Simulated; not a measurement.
A nudged elastic band was laid between two geometries of C2H6FPS (11 atoms, charge 0, multiplicity 1).

Level of theory: RKS BHLYP-D4/cc-pVDZ.

```yaml
movable_images: 5
climbing_image: yes
spring: 5.0 eV/Å²
optimiser: quadratic models (default)
start_path: through a guess of the saddle point
force_threshold: 0.05 eV/Å
iteration_limit: 60
end_points: relaxed
```

Image 0:

```xyz
11
Properties=species:S:1:pos:R:3
C 0.830 -0.910 0.463
C -0.214 0.047 0.969
F -1.459 -0.479 0.719
S -0.103 1.748 0.304
P -0.660 1.571 -1.749
H 0.680 -1.887 0.930
H 1.828 -0.545 0.711
H 0.756 -1.032 -0.619
H -0.129 0.194 2.049
H 0.266 0.580 -2.179
H -1.731 0.657 -1.576
```

Image 6:

```xyz
11
Properties=species:S:1:pos:R:3
C 0.760 -1.064 0.368
C -0.132 -0.002 0.926
F -1.348 -0.526 1.247
S -0.509 1.382 -0.285
P -0.631 0.690 -2.300
H 0.817 -1.889 1.082
H 1.766 -0.673 0.197
H 0.352 -1.427 -0.579
H 0.275 0.500 1.809
H 0.728 1.920 -0.173
H -2.013 1.032 -2.273
```

(1) What changes between the two ends?

(2) What energy profile does the band end with?

(3) What is the geometry of the highest image?

The band took 12 iterations and about 6 core-minutes.

## Answers

(1) Bonds broken: P5–H10. Bonds formed: S4–H10.

(2) It converged. The highest image is number 3 of 0 to 6, 263.6 kJ/mol above the first end and 79.5 kJ/mol above the last; the last end lies 184.1 kJ/mol above the first. Neighbouring images differ by up to 1.4 eV, so the band resolves the path poorly. A vibrational analysis at the climbing image gives one clearly imaginary mode, 820i cm⁻¹: a first-order saddle point. The orbitals stay closed-shell, which can raise the energy where a bond breaks towards radicals; this wasn't checked here.

```json
{"image": "0", "path coordinate (Å)": "0.00", "energy (kJ/mol)": "0.0", "P5–H10 (Å)": "1.42", "S4–H10 (Å)": "2.77"}
{"image": "1", "path coordinate (Å)": "0.66", "energy (kJ/mol)": "7.9", "P5–H10 (Å)": "1.41", "S4–H10 (Å)": "2.61"}
{"image": "2", "path coordinate (Å)": "1.32", "energy (kJ/mol)": "128.2", "P5–H10 (Å)": "1.46", "S4–H10 (Å)": "2.00"}
{"image": "3", "path coordinate (Å)": "1.98", "energy (kJ/mol)": "263.6", "P5–H10 (Å)": "1.96", "S4–H10 (Å)": "1.40"}
{"image": "4", "path coordinate (Å)": "2.73", "energy (kJ/mol)": "214.6", "P5–H10 (Å)": "2.52", "S4–H10 (Å)": "1.34"}
{"image": "5", "path coordinate (Å)": "3.48", "energy (kJ/mol)": "188.5", "P5–H10 (Å)": "2.74", "S4–H10 (Å)": "1.35"}
{"image": "6", "path coordinate (Å)": "4.24", "energy (kJ/mol)": "184.1", "P5–H10 (Å)": "2.81", "S4–H10 (Å)": "1.35"}
```

(3) 
```xyz
11
Properties=species:S:1:pos:R:3
C 0.768 -0.964 0.368
C -0.150 0.094 0.909
F -1.440 -0.346 0.878
S -0.070 1.707 -0.001
P -0.908 1.243 -2.162
H 0.595 -1.892 0.918
H 1.810 -0.666 0.495
H 0.564 -1.139 -0.691
H 0.082 0.363 1.942
H 0.701 1.168 -1.037
H -1.887 0.374 -1.600
```

The run took 3 min on 2 threads of Arm Neoverse V2, with other jobs on the host, peak memory 0.25 GiB.
